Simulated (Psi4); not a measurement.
**PBE0/def2-SVPD (density fitting, sweep point 9) run of C5H6 (pent-3-en-1-yne)**

Wanted: energy and gradient of C5H6 (pent-3-en-1-yne). 

Program for the calculation: Psi4 1.11.

7 further runs of the same task are left out: 7 set aside as unsound or not needed.

## Step 1: The molecule

C5H6: 11 atoms, total charge 0, spin state singlet. As SMILES, `C#C/C=C/C`. The coordinates come from a PBE0-D4/def2-TZVP relaxation.

Bond lengths: C1–C2 1.204 Å, C2–C3 1.417 Å, C3–C4 1.335 Å, C4–C5 1.485 Å, C1–H6 1.064 Å, C3–H7 1.088 Å, C4–H8 1.087 Å, C5–H9 1.091 Å, C5–H10 1.095 Å, C5–H11 1.095 Å. Some angles: C1–C2–C3 178.4°, C2–C3–C4 124.1°, C3–C4–C5 124.4°, C2–C1–H6 179.5°, C2–C3–H7 116.4°, C4–C3–H7 119.5°, C3–C4–H8 118.4°, C5–C4–H8 117.2°, C4–C5–H9 111.7°, C4–C5–H10 110.9°.

## Step 2: Energy and forces at PBE0/def2-SVPD (density fitting, sweep point 9)

Input file calc.dat:

```
memory 1.6 GB

molecule molecule1 {
  0 1
  C     -1.516600     1.700600     2.003600
  C     -0.739100     1.143700     1.272900
  C      0.204200     0.511000     0.426200
  C     -0.092900    -0.483100    -0.413900
  C      0.889700    -1.151100    -1.304600
  H     -2.210500     2.187700     2.646400
  H      1.227200     0.877200     0.483800
  H     -1.121000    -0.834000    -0.456000
  H      1.889700    -0.729500    -1.189400
  H      0.593600    -1.055200    -2.354300
  H      0.941200    -2.224300    -1.094000
  units angstrom
  symmetry c1
}

set {
  basis       def2-SVPD
  scf_type    df
  basis_guess true
}

gradient('pbe0')
```

Started as:

```console
$ psi4 calc.dat calc.out -n 1
```

calc.out:

```text
Psi4 1.11 release

gradient() will perform analytic gradient computation.

  //>>>>>>>>>>>>>>>>>>>>>>>>>>>>>>>>>>>//
  //    Guess SCF, def2-sv_p_ Basis    //
  //<<<<<<<<<<<<<<<<<<<<<<<<<<<<<<<<<<<//

   => Loading Basis Set <=

    Name: DEF2-SV_P_
    Role: ORBITAL
    Keyword: BASIS

         ---------------------------------------------------------
                           SCF Castup computation
         ---------------------------------------------------------
                                   SCF
                              RKS Reference
                        1 Threads,   1525 MiB Core
         ---------------------------------------------------------

  ==> Geometry <==

    Molecular point group: c1
    Full point group: C1

    Geometry (in Angstrom), charge = 0, multiplicity = 1:

       Center              X                  Y                   Z               Mass
    ------------   -----------------  -----------------  -----------------  -----------------
         C           -1.308780118048     1.415027596506     1.673054297507    12.000000000000
         C           -0.531280118048     0.858127596506     0.942354297507    12.000000000000
         C            0.412019881952     0.225427596506     0.095654297507    12.000000000000
[... 7 lines of this table left out ...]
         H            1.149019881952    -2.509872403494    -1.424545702493     1.007825032230

  Running in c1 symmetry.

  Rotational constants: A =      1.30641  B =      0.07553  C =      0.07235 [cm^-1]
  Rotational constants: A =  39165.30561  B =   2264.41299  C =   2169.13033 [MHz]
  Nuclear repulsion =  138.745127842496515

  Charge       = 0
  Multiplicity = 1
  Electrons    = 36
  Nalpha       = 18
  Nbeta        = 18

  ==> Algorithm <==

  SCF Algorithm Type is DF.
  DIIS enabled.
  MOM disabled.
  Fractional occupation disabled.
  Guess Type is SAD.
  Energy threshold   = 1.00e-08
  Density threshold  = 1.00e-08
  Integral threshold = 1.00e-12

  ==> Primary Basis <==

  Basis Set: DEF2-SV_P_
    Blend: DEF2-SV_P_
    Number of shells: 42
    Number of basis functions: 82
    Number of Cartesian functions: 87
    Spherical Harmonics?: true
    Max angular momentum: 2

  ==> DFT Potential <==

   => LibXC <=

    Version 7.1.2

   => Composite Functional: PBE0 <=

    PBE0 Hyb-GGA Exchange-Correlation Functional

    Deriv               =              1
    GGA                 =           TRUE
    Meta                =          FALSE

    Exchange Hybrid     =           TRUE
    MP2 Hybrid          =          FALSE

   => Exchange Functionals <=

    0.7500   Perdew, Burke & Ernzerhof

   => Exact (HF) Exchange <=

    0.2500               HF

   => Correlation Functionals <=

    1.0000   Perdew, Burke & Ernzerhof

   => LibXC Density Thresholds  <==

    XC_HYB_GGA_XC_PBEH:  1.00E-15

   => Molecular Quadrature <=

    Radial Scheme          =       TREUTLER
    Pruning Scheme         =           NONE
    Nuclear Scheme         =       TREUTLER

    Blocking Scheme        =         OCTREE
    BS radius alpha        =              1
    Pruning alpha          =              1
    Radial Points          =             75
    Spherical Points       =            302
    Total Points           =         235408
    Total Blocks           =           1803
    Max Points             =            256
    Max Functions          =             81
    Weights Tolerance      =       1.00E-15

   => Loading Basis Set <=

    Name: (DEF2-SV_P_ AUX)
    Role: JKFIT
    Keyword: DF_BASIS_SCF

  ==> Integral Setup <==

  DFHelper Memory: AOs need 0.027 GiB; user supplied 0.669 GiB.
  SCF_SUBTYPE=INCORE selected. In-core MEM_DF algorithm will be used.
  Using in-core AOs.

  ==> MemDFJK: Density-Fitted J/K Matrices <==

    J tasked:                   Yes
    K tasked:                   Yes
    wK tasked:                   No
    Memory [MiB]:               685
    Algorithm:                 Core
    Schwarz Cutoff:           1E-12
    Mask sparsity (%):       2.5877
    Fitting Condition:        1E-10

   => Auxiliary Basis Set <=

  Basis Set: (DEF2-SV_P_ AUX)
    Blend: DEF2-UNIVERSAL-JKFIT
    Number of shells: 161
    Number of basis functions: 483
    Number of Cartesian functions: 565
    Spherical Harmonics?: true
    Max angular momentum: 4

  Cached 100.0% of DFT collocation blocks in 0.448 [GiB].

  Minimum eigenvalue in the overlap matrix is 8.4468331188E-04.
  Reciprocal condition number of the overlap matrix is 1.4742105244E-04.
    Using symmetric orthogonalization.

  ==> Pre-Iterations <==

  SCF Guess: Superposition of Atomic Densities via on-the-fly atomic UHF (no occupation information).

   -------------------------
    Irrep   Nso     Nmo
   -------------------------
     A         82      82
   -------------------------
    Total      82      82
   -------------------------

  ==> Iterations <==

                           Total Energy        Delta E     RMS |[F,P]|

   @DF-RKS iter SAD:  -192.95266121801791   -1.92953e+02   0.00000e+00
   @DF-RKS iter   1:  -193.33870209365401   -3.86041e-01   8.84397e-03 ADIIS/DIIS
   @DF-RKS iter   2:  -193.38266208263991   -4.39600e-02   8.29683e-03 ADIIS/DIIS
   @DF-RKS iter   3:  -193.64031179543412   -2.57650e-01   1.86483e-03 ADIIS/DIIS
   @DF-RKS iter   4:  -193.65256056839175   -1.22488e-02   5.17559e-04 ADIIS/DIIS
   @DF-RKS iter   5:  -193.65336920308818   -8.08635e-04   1.62519e-04 ADIIS/DIIS
   @DF-RKS iter   6:  -193.65345938685130   -9.01838e-05   5.04255e-05 DIIS
   @DF-RKS iter   7:  -193.65346782229258   -8.43544e-06   1.33192e-05 DIIS
   @DF-RKS iter   8:  -193.65346844141160   -6.19119e-07   1.24232e-06 DIIS
   @DF-RKS iter   9:  -193.65346844725849   -5.84689e-09   3.06216e-07 DIIS
   @DF-RKS iter  10:  -193.65346844758517   -3.26679e-10   1.07943e-07 DIIS
   @DF-RKS iter  11:  -193.65346844762584   -4.06715e-11   1.67335e-08 DIIS
   @DF-RKS iter  12:  -193.65346844762698   -1.13687e-12   3.32316e-09 DIIS
  Energy and wave function converged.
[... 27 lines left out ...]
    Final Occupation by Irrep:
[... 5 lines left out ...]
  @DF-RKS Final Energy:  -193.65346844762698
[... 3 lines left out ...]
    Nuclear Repulsion Energy =            138.7451278424965153
    One-Electron Energy =                -533.6030860122334616
    Two-Electron Energy =                 223.2292126323522723
    DFT Exchange-Correlation Energy =     -22.0247229102423034
    Empirical Dispersion Energy =           0.0000000000000000
    VV10 Nonlocal Energy =                  0.0000000000000000
    Total Energy =                       -193.6534684476269774
[... 115 lines left out ...]
    Weights Tolerance      =       1.00E-15
[... 36 lines left out ...]
  Cached 100.0% of DFT collocation blocks in 0.861 [GiB].

  Minimum eigenvalue in the overlap matrix is 2.8314143736E-05.
  Reciprocal condition number of the overlap matrix is 2.8187982133E-06.
    Using symmetric orthogonalization.

  ==> Pre-Iterations <==

  SCF Guess: Orbitals guess was supplied from a previous computation.

   -------------------------
    Irrep   Nso     Nmo
   -------------------------
     A        148     148
   -------------------------
    Total     148     148
   -------------------------

  ==> Iterations <==

                           Total Energy        Delta E     RMS |[F,P]|

   @DF-RKS iter   0:  -193.65346844785779   -1.93653e+02   1.90687e-03
   @DF-RKS iter   1:  -193.67652894109003   -2.30605e-02   8.98440e-05 DIIS
   @DF-RKS iter   2:  -193.67658277166689   -5.38306e-05   7.62981e-05 DIIS
   @DF-RKS iter   3:  -193.67661975610554   -3.69844e-05   5.39518e-05 DIIS
   @DF-RKS iter   4:  -193.67665029711753   -3.05410e-05   1.28307e-05 DIIS
   @DF-RKS iter   5:  -193.67665226026546   -1.96315e-06   2.25765e-06 DIIS
   @DF-RKS iter   6:  -193.67665230773545   -4.74700e-08   1.17769e-06 DIIS
   @DF-RKS iter   7:  -193.67665232439256   -1.66571e-08   1.90705e-07 DIIS
   @DF-RKS iter   8:  -193.67665232478518   -3.92617e-10   3.14270e-08 DIIS
   @DF-RKS iter   9:  -193.67665232479638   -1.11982e-11   7.14430e-09 DIIS
  Energy and wave function converged.

  ==> Post-Iterations <==

   Electrons on quadrature grid:
      Ntotal   =   35.9999952595 ; deviation = -4.740e-06

    Orbital Energies [Eh]
    ---------------------

    Doubly Occupied:

       1A    -10.254555     2A    -10.253664     3A    -10.240298
       4A    -10.239528     5A    -10.230802     6A     -0.837368
       7A     -0.771176     8A     -0.712622     9A     -0.603080
      10A     -0.546943    11A     -0.509011    12A     -0.461559
      13A     -0.438081    14A     -0.407349    15A     -0.380599
      16A     -0.347004    17A     -0.291493    18A     -0.251375

    Virtual:

      19A     -0.025676    20A      0.030412    21A      0.043725
      22A      0.053022    23A      0.061987    24A      0.081290
      25A      0.100503    26A      0.112624    27A      0.115945
[... 39 lines of this table left out ...]
     145A      3.137465   146A      3.263683   147A      3.389934
     148A      3.977147

    Final Occupation by Irrep:
              A
    DOCC [    18 ]
    NA   [    18 ]
    NB   [    18 ]

  @DF-RKS Final Energy:  -193.67665232479638

   => Energetics <=

    Nuclear Repulsion Energy =            138.7451278424965153
    One-Electron Energy =                -533.5547764765256034
    Two-Electron Energy =                 223.1452991780157049
    DFT Exchange-Correlation Energy =     -22.0123028687829958
    Empirical Dispersion Energy =           0.0000000000000000
    VV10 Nonlocal Energy =                  0.0000000000000000
    Total Energy =                       -193.6766523247963789

Computation Completed

Properties will be evaluated at   0.000000,   0.000000,   0.000000 [a0]

Properties computed using the SCF density matrix

 Multipole Moments:

 ------------------------------------------------------------------------------------
     Multipole            Electronic (a.u.)      Nuclear  (a.u.)        Total (a.u.)
 ------------------------------------------------------------------------------------

 L = 1.  Multiply by 2.5417464519 to convert [e a0] to [Debye]
 Dipole X            :         -2.2525289            2.4065960            0.1540671
 Dipole Y            :          2.9908492           -3.2732070           -0.2823577
 Dipole Z            :          3.3954469           -3.6999804           -0.3045335
 Magnitude           :                                                    0.4429483

 ------------------------------------------------------------------------------------

	total time  =         13 seconds =       0.22 minutes

         ------------------------------------------------------------
                                   SCF GRAD
         ------------------------------------------------------------

  ==> Geometry <==

    Molecular point group: c1
    Full point group: C1

    Geometry (in Angstrom), charge = 0, multiplicity = 1:

       Center              X                  Y                   Z               Mass
    ------------   -----------------  -----------------  -----------------  -----------------
         C           -1.308780118048     1.415027596506     1.673054297507    12.000000000000
         C           -0.531280118048     0.858127596506     0.942354297507    12.000000000000
         C            0.412019881952     0.225427596506     0.095654297507    12.000000000000
[... 7 lines of this table left out ...]
         H            1.149019881952    -2.509872403494    -1.424545702493     1.007825032230

  Nuclear repulsion =  138.745127842496515

  ==> Basis Set <==

  Basis Set: DEF2-SVPD
    Blend: DEF2-SVPD
    Number of shells: 64
    Number of basis functions: 148
    Number of Cartesian functions: 158
    Spherical Harmonics?: true
    Max angular momentum: 2

  ==> DFJKGrad: Density-Fitted SCF Gradients <==

    Gradient:                    1
    J tasked:                  Yes
    K tasked:                  Yes
    wK tasked:                  No
    Integrals threads:           1
    Memory [MiB]:             1144
    Schwarz Cutoff:          1E-12
    Fitting Condition:       1E-10

   => Auxiliary Basis Set <=

  Basis Set: (DEF2-SVPD AUX)
    Blend: DEF2-UNIVERSAL-JKFIT
    Number of shells: 161
    Number of basis functions: 483
    Number of Cartesian functions: 565
    Spherical Harmonics?: true
    Max angular momentum: 4

  ==> DFT Potential <==

   => LibXC <=

    Version 7.1.2

   => Composite Functional: PBE0 <=

    PBE0 Hyb-GGA Exchange-Correlation Functional

    Deriv               =              1
    GGA                 =           TRUE
    Meta                =          FALSE

    Exchange Hybrid     =           TRUE
    MP2 Hybrid          =          FALSE

   => Exchange Functionals <=

    0.7500   Perdew, Burke & Ernzerhof

   => Exact (HF) Exchange <=

    0.2500               HF

   => Correlation Functionals <=

    1.0000   Perdew, Burke & Ernzerhof

   => LibXC Density Thresholds  <==

    XC_HYB_GGA_XC_PBEH:  1.00E-15

   => Molecular Quadrature <=

    Radial Scheme          =       TREUTLER
    Pruning Scheme         =           NONE
    Nuclear Scheme         =       TREUTLER

    Blocking Scheme        =         OCTREE
    BS radius alpha        =              1
    Pruning alpha          =              1
    Radial Points          =             75
    Spherical Points       =            302
    Total Points           =         237243
    Total Blocks           =           1806
    Max Points             =            256
    Max Functions          =            146
    Weights Tolerance      =       1.00E-15

  -Total Gradient:
     Atom            X                  Y                   Z
    ------   -----------------  -----------------  -----------------
       1        0.009744276002    -0.007014009782    -0.009185288257
       2       -0.010610351508     0.007255279992     0.009642685113
       3        0.000200317303    -0.003516270401    -0.003312788673
[... 7 lines of this table left out ...]
      11       -0.000230742147     0.004522339651    -0.000738617153

	total time  =          3 seconds =       0.05 minutes

    Psi4 run time: 0:00:15.89
```

Wall time 17 s (1 thread of Intel Xeon 6975P-C (Granite Rapids), shared host); peak memory 1.2 GiB.

## Step 3: What came out

Level: PBE0/def2-SVPD (density fitting, sweep point 9).

| quantity | value |
| --- | --- |
| total energy | -193.67665 Eh |
| dipole moment | 1.13 D |
| HOMO energy | -6.84 eV |
| LUMO energy | -0.70 eV |
| HOMO–LUMO gap | 6.14 eV |
| largest force on an atom | 0.826 eV/Å |

**Reading.** The largest force is 0.83 eV/Å: the shape isn't a stationary point for this species at this level.
